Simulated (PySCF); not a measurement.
Several orderings of computed values.

Species are written as SMILES; each is one conformer at its optimised geometry, gas phase, non-relativistic unless stated. Electronic properties by PySCF.

Dipoles, sizes and rotational constants follow the conformer. The torsions of the flexible species, by atom-mapped SMILES:
- `[CH2:1]=[C:2]([Cl:3])[C:4](=[O:5])[C:6]#[C:7][CH3:8]`: C1–C2–C4–O5 0°
- `[CH3:1][C:2]#[C:3]/[CH:4]=[C:5](\[CH:6]=[O:7])[O:8][CH3:9]`: C4–C5–C6–O7 180°, C4–C5–O8–C9 180°
- `[CH3:1]/[C:2](=[CH:3]\[Cl:4])[C:5]([F:6])=[C:7]=[O:8]`: C1–C2–C5–F6 180°

The conformers of `O=C(O)[C@@]12CC=C[C@@H]1C2` aren't listed.

Question: Rank by electronic spatial extent ⟨r²⟩ about the centre of nuclear charge, highest first (wB97X-D/def2-SVPD at GFN2-xTB geometries).
A. `O=C=C(F)/C(C)=C/Cl`
B. `C(#CC)/C=C(/OC)C=O`
C. `C(C#CC)(=O)C(Cl)=C`
D. `C(#N)C1(C=COC=C1)F`
E. `N#C/C=C\C#N`

Answer: B (1739 bohr²), A (1408 bohr²), C (1346 bohr²), D (1007 bohr²), E (551 bohr²).

Q: Give the two extremes of that set in Å².

A: `N#C/C=C\C#N`: 154 Å²; `CC#C/C=C(\C=O)OC`: 487 Å².

Question: Rank by HOMO–LUMO gap, highest first (wB97X-D/def2-SVPD at GFN2-xTB geometries).
A. `C1C(F)(C#N)C=COC=1`
B. `N#C/C=C\C#N`
C. `C=C(Cl)C(=O)C#CC`
D. `C/C(=C\Cl)C(F)=C=O`

Answer: A (10.43 eV), B (9.31 eV), C (8.91 eV), D (7.64 eV).

Q: Give the two extremes of that set in kcal/mol.

A: `C/C(=C\Cl)C(F)=C=O`: 176 kcal/mol; `N#CC1(F)C=COC=C1`: 241 kcal/mol.

Question: Rank by HOMO energy, lowest first (wB97X-D/def2-SVPD at GFN2-xTB geometries).
A. `C/C(=C\Cl)C(F)=C=O`
B. `CC#C/C=C(\C=O)OC`
C. `O=C(O)[C@@]12CC=C[C@@H]1C2`
D. `N#CC1(F)C=COC=C1`
E. `N#C/C=C\C#N`

Answer: E (-10.71 eV), D (-9.67 eV), C (-8.84 eV), A (-8.26 eV), B (-8.14 eV).

Question: Rank by static isotropic polarisability, lowest first (wB97X-D/def2-SVPD at GFN2-xTB geometries).
A. `N#C/C=C\C#N`
B. `CC#C/C=C(\C=O)OC`
C. `ClC(C(C#CC)=O)=C`
D. `N#CC1(F)C=COC=C1`

Answer: A (56.3 au), D (73.4 au), C (89.9 au), B (103.4 au).

Q: By how much do the two ends of that ranking differ?

A: By 47.1 au, between `CC#C/C=C(\C=O)OC` and `N#C/C=C\C#N`.

Question: Rank by dipole moment, highest first (wB97X-D/def2-SVPD at GFN2-xTB geometries).
A. `N#CC1(F)C=COC=C1`
B. `CC#C/C=C(\C=O)OC`
C. `C/C(=C\Cl)C(F)=C=O`
D. `N#C/C=C\C#N`
E. `C=C(Cl)C(=O)C#CC`

Answer: D (5.50 D), A (4.04 D), E (2.43 D), B (2.24 D), C (0.95 D).

Q: By how much do the two ends of that ranking differ?

A: By 4.55 D, between `N#C/C=C\C#N` and `C/C(=C\Cl)C(F)=C=O`.

Question: Rank by lowest singlet excitation, lowest first (TDDFT wB97X-D/def2-SVPD at GFN2-xTB geometries).
A. `N#C/C=C\C#N`
B. `N#CC1(F)C=COC=C1`
C. `CC#C/C=C(\C=O)OC`
D. `C/C(=C\Cl)C(F)=C=O`
E. `C=C(Cl)C(=O)C#CC`

Answer: D (2.39 eV), C (3.48 eV), E (3.69 eV), A (5.57 eV), B (5.89 eV).

Run times: 6 timed runs behind this (TDDFT wB97X-D/def2-SVPD; inputs of 8 to 17 atoms) took 15 s to 4.2 min of wall time each (median 63 s), on one thread of various Arm Neoverse and Intel Xeon processors (where recorded). Some hosts were shared with other jobs, which can slow a run.
